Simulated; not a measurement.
For chalcopyrite AgAlS2, PBE (plane waves, PAW) gives:

lattice parameter a: 5.743 Å
c axis length: 10.507 Å
cohesive energy: 3.79 eV/atom

**Question.** What does r²SCAN+rVV10 (plane waves, PAW) give for the same quantities?

**Answer.** 
- lattice constant a: 5.708 Å (shrinks by 0.6 %)
- lattice parameter c: 10.293 Å (decreases by 2.0 %)
- cohesive energy: 4.16 eV/atom (goes up by 0.37 eV/atom)

Changes are worked out from the printed values.

Unless a cell is named, each level is at its own relaxed cell (PBE 21.66, r²SCAN+rVV10 20.96 Å³/atom).

The program's density-functional and Hartree–Fock values are scalar-relativistic unless marked +SOC, with PAW data made under PBE.
